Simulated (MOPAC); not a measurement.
**One shape, several levels: C3H5ClO (SMILES CC1OC1Cl)**

Wanted: a comparison of 4 runs (MNDO, PM6, PM6-ORG, PM7) of C3H5ClO. 

The results are computed with MOPAC 23.2.5.

5 further runs of the same task are left out: 1 that didn't finish, 4 set aside as unsound or not needed.

## (1) The molecule

The species is C3H5ClO (10 atoms), meant as a singlet with charge 0. SMILES: `CC1OC1Cl`. The shape is that of a GFN2-xTB optimisation.

Bond lengths: C1–C2 1.505 Å, C2–O3 1.410 Å, C2–C4 1.464 Å, O3–C4 1.374 Å, C4–Cl5 1.759 Å, C1–H6 1.087 Å, C1–H7 1.087 Å, C1–H8 1.087 Å, C2–H9 1.087 Å, C4–H10 1.084 Å. Some angles: C1–C2–O3 118.2°, C1–C2–C4 121.8°, O3–C2–C4 57.1°, C2–O3–C4 63.4°, C2–C4–O3 59.5°, C2–C4–Cl5 119.7°, O3–C4–Cl5 117.3°, C1–C2–H9 115.8°, O3–C2–H9 113.9°, C4–C2–H9 116.8°.

## (2) Energy and forces at MNDO (run 1)

c3h5clo.mop reads:

```
MNDO 1SCF BONDS DISP GRADIENTS AUX(PRECISION=6) THREADS=1
C3H5ClO

C -0.737480 1 -0.057240 1 1.093550 1
C 0.010330 1 0.500020 1 -0.087450 1
O 1.417600 1 0.410280 1 -0.087120 1
C 0.752550 1 -0.363940 1 -1.007150 1
Cl 0.900380 1 0.089810 1 -2.699670 1
H -0.756480 1 0.674230 1 1.898040 1
H -0.253280 1 -0.960110 1 1.456120 1
H -1.759760 1 -0.288020 1 0.803970 1
H -0.371890 1 1.433790 1 -0.492390 1
H 0.798030 1 -1.438830 1 -0.877900 1
```

On the command line:

```bash
$ mopac c3h5clo.mop
```

c3h5clo.out:

```text
MOPAC v23.2.5
MNDO CALCULATION RESULTS
[...]
           Empirical Formula: C3 H5 O Cl  =    10 atoms
      MOLECULAR POINT GROUP   :   C1
[...]
     SCF FIELD WAS ACHIEVED
[...]
                              SUM =        -25.70321 KCAL/MOL = FINAL HEAT OF FORMATION
          TOTAL ENERGY            =      -1130.50207 EV
          ELECTRONIC ENERGY       =      -3413.11836 EV
          CORE-CORE REPULSION     =       2282.61629 EV
          COSMO AREA              =        118.96 SQUARE ANGSTROMS
          COSMO VOLUME            =        105.10 CUBIC ANGSTROMS
          GRADIENT NORM           =        119.50497          =       37.79079 PER ATOM
          IONIZATION POTENTIAL    =         11.779535 EV
          HOMO LUMO ENERGIES (EV) =        -11.780  0.670
          NO. OF FILLED LEVELS    =         15
          MOLECULAR WEIGHT        =         92.5249         POINT GROUP:  C1
[...]
              NET ATOMIC CHARGES AND DIPOLE CONTRIBUTIONS
  ATOM NO.   TYPE          CHARGE      No. of ELECS.   s-Pop       p-Pop
    1          C           0.041141        3.9589     1.20393     2.75493
    2          C           0.017809        3.9822     1.21708     2.76511
    3          O          -0.236926        6.2369     1.88313     4.35379
    4          C           0.132087        3.8679     1.21791     2.65000
    5         Cl          -0.147237        7.1472     1.98327     5.16396
    6          H           0.016245        0.9838     0.98376
    7          H           0.009241        0.9908     0.99076
    8          H           0.012190        0.9878     0.98781
    9          H           0.071323        0.9287     0.92868
   10          H           0.084128        0.9159     0.91587
 DIPOLE           X         Y         Z       TOTAL
 POINT-CHG.    -1.896    -0.827     1.314     2.450
 HYBRID        -0.031    -0.004    -0.120     0.124
 SUM           -1.926    -0.830     1.195     2.414
[...]
 * JOB ENDED NORMALLY *
[...]
```

Wall time 0.04 s (1 thread of Arm Neoverse N1, shared host).

## (3) Energy and gradient at PM6 (run 2)

calc.mop reads:

```
PM6 1SCF BONDS GRADIENTS DISP AUX(PRECISION=6) THREADS=1
C3H5ClO, PM6

C     -0.737480 1    -0.057240 1     1.093550 1
C      0.010330 1     0.500020 1    -0.087450 1
O      1.417600 1     0.410280 1    -0.087120 1
C      0.752550 1    -0.363940 1    -1.007150 1
Cl     0.900380 1     0.089810 1    -2.699670 1
H     -0.756480 1     0.674230 1     1.898040 1
H     -0.253280 1    -0.960110 1     1.456120 1
H     -1.759760 1    -0.288020 1     0.803970 1
H     -0.371890 1     1.433790 1    -0.492390 1
H      0.798030 1    -1.438830 1    -0.877900 1
```

On the command line:

```bash
$ mopac calc.mop
```

calc.out:

```text
MOPAC v23.2.5
PM6 CALCULATION RESULTS
[...]
           Empirical Formula: C3 H5 O Cl  =    10 atoms
      MOLECULAR POINT GROUP   :   C1
[...]
     SCF FIELD WAS ACHIEVED
[...]
                              SUM =        -22.59550 KCAL/MOL = FINAL HEAT OF FORMATION
          TOTAL ENERGY            =       -980.22406 EV
          ELECTRONIC ENERGY       =      -3244.88297 EV
          CORE-CORE REPULSION     =       2264.65891 EV
          COSMO AREA              =        118.96 SQUARE ANGSTROMS
          COSMO VOLUME            =        105.10 CUBIC ANGSTROMS
          GRADIENT NORM           =        156.32789          =       49.43522 PER ATOM
          IONIZATION POTENTIAL    =         10.803208 EV
          HOMO LUMO ENERGIES (EV) =        -10.803  0.387
          NO. OF FILLED LEVELS    =         15
          MOLECULAR WEIGHT        =         92.5249         POINT GROUP:  C1
[...]
              NET ATOMIC CHARGES AND DIPOLE CONTRIBUTIONS
  ATOM NO.   TYPE          CHARGE      No. of ELECS.   s-Pop       p-Pop       d-Pop
    1          C          -0.499768        4.4998     1.08390     3.41587
    2          C           0.068789        3.9312     1.08664     2.84457
    3          O          -0.349835        6.3498     1.87900     4.47084
    4          C           0.053287        3.9467     1.10720     2.83951
    5         Cl          -0.135870        7.1359     1.99103     5.13812     0.00673
    6          H           0.177751        0.8222     0.82225
    7          H           0.173457        0.8265     0.82654
    8          H           0.172839        0.8272     0.82716
    9          H           0.160319        0.8397     0.83968
   10          H           0.179031        0.8210     0.82097
 DIPOLE           X         Y         Z       TOTAL
 POINT-CHG.    -2.921    -1.135     1.364     3.418
 HYBRID         0.639     0.233     0.093     0.687
 SUM           -2.282    -0.902     1.456     2.853
[...]
 * JOB ENDED NORMALLY *
[...]
```

Run time: 0.04 s. Hardware: 1 thread of Arm Neoverse N1, shared host.

Run 3 isn't shown in full; the table further down has it.

## (4) Energy and gradient at PM7 (run 4)

job.mop reads:

```
PM7 1SCF DISP GRADIENTS BONDS AUX(PRECISION=9) THREADS=1
C3H5ClO, PM7

C -0.737480 1 -0.057240 1 1.093550 1
C 0.010330 1 0.500020 1 -0.087450 1
O 1.417600 1 0.410280 1 -0.087120 1
C 0.752550 1 -0.363940 1 -1.007150 1
Cl 0.900380 1 0.089810 1 -2.699670 1
H -0.756480 1 0.674230 1 1.898040 1
H -0.253280 1 -0.960110 1 1.456120 1
H -1.759760 1 -0.288020 1 0.803970 1
H -0.371890 1 1.433790 1 -0.492390 1
H 0.798030 1 -1.438830 1 -0.877900 1
```

On the command line:

```bash
$ mopac job.mop
```

job.out:

```text
MOPAC v23.2.5
PM7 CALCULATION RESULTS
[...]
           Empirical Formula: C3 H5 O Cl  =    10 atoms
      MOLECULAR POINT GROUP   :   C1
[...]
     SCF FIELD WAS ACHIEVED
[...]
                              SUM =        -25.28519 KCAL/MOL = FINAL HEAT OF FORMATION
          TOTAL ENERGY            =       -997.04053 EV
          ELECTRONIC ENERGY       =      -3273.08834 EV
          CORE-CORE REPULSION     =       2276.04781 EV
          COSMO AREA              =        118.96 SQUARE ANGSTROMS
          COSMO VOLUME            =        105.10 CUBIC ANGSTROMS
          GRADIENT NORM           =         88.25106          =       27.90744 PER ATOM
          IONIZATION POTENTIAL    =         10.927687 EV
          HOMO LUMO ENERGIES (EV) =        -10.928  0.526
          NO. OF FILLED LEVELS    =         15
          MOLECULAR WEIGHT        =         92.5249         POINT GROUP:  C1
[...]
              NET ATOMIC CHARGES AND DIPOLE CONTRIBUTIONS
  ATOM NO.   TYPE          CHARGE      No. of ELECS.   s-Pop       p-Pop       d-Pop
    1          C          -0.456206        4.4562     1.05055     3.40565
    2          C           0.011256        3.9887     1.07618     2.91257
    3          O          -0.296181        6.2962     1.90757     4.38861
    4          C           0.033424        3.9666     1.11217     2.85441
    5         Cl          -0.131934        7.1319     1.98422     5.14086     0.00685
    6          H           0.168666        0.8313     0.83133
    7          H           0.163931        0.8361     0.83607
    8          H           0.164321        0.8357     0.83568
    9          H           0.165954        0.8340     0.83405
   10          H           0.176768        0.8232     0.82323
 DIPOLE           X         Y         Z       TOTAL
 POINT-CHG.    -2.670    -1.062     1.453     3.220
 HYBRID         0.584     0.172     0.324     0.690
 SUM           -2.086    -0.890     1.777     2.882
[...]
 * JOB ENDED NORMALLY *
[...]
```

Wall time 0.04 s (1 thread of Arm Neoverse N1, shared host).

## (5) All runs side by side

| run | level | heat of formation (kcal/mol) | dipole moment (D) | HOMO energy (eV) | LUMO energy (eV) | wall time |
| --- | --- | --- | --- | --- | --- | --- |
| 1 | MNDO | -25.70 | 2.41 | -11.78 | 0.67 | 0.04 s |
| 2 | PM6 | -22.60 | 2.85 | -10.80 | 0.39 | 0.04 s |
| 3 | PM6-ORG | -23.09 | 3.09 | -10.95 | 0.28 | 0.04 s |
| 4 | PM7 | -25.29 | 2.88 | -10.93 | 0.53 | 0.04 s |

## (6) Summary of results

| quantity | value |
| --- | --- |
| run 4: total energy | -36.64056 Eh |
| run 4: dipole moment | 2.88 D |
| run 4: HOMO energy | -10.93 eV |
| run 4: LUMO energy | 0.53 eV |
| run 4: HOMO–LUMO gap | 11.45 eV |
| run 4: dispersion energy | -1.87 kJ/mol |
| run 4: heat of formation at this unrelaxed shape | -25.3 kcal/mol |
| run 4: largest force on an atom | 2.259 eV/Å |

**Reading.** The dipole moment (its size) runs from 2.41 D (MNDO) to 3.09 D (PM6-ORG). The HOMO–LUMO gap runs from 11.19 eV (PM6) to 12.45 eV (MNDO). Force-field and semi-empirical energies have zeros of their own, so their totals don't compare. All runs together took 0.16 s, the longest 0.04 s.
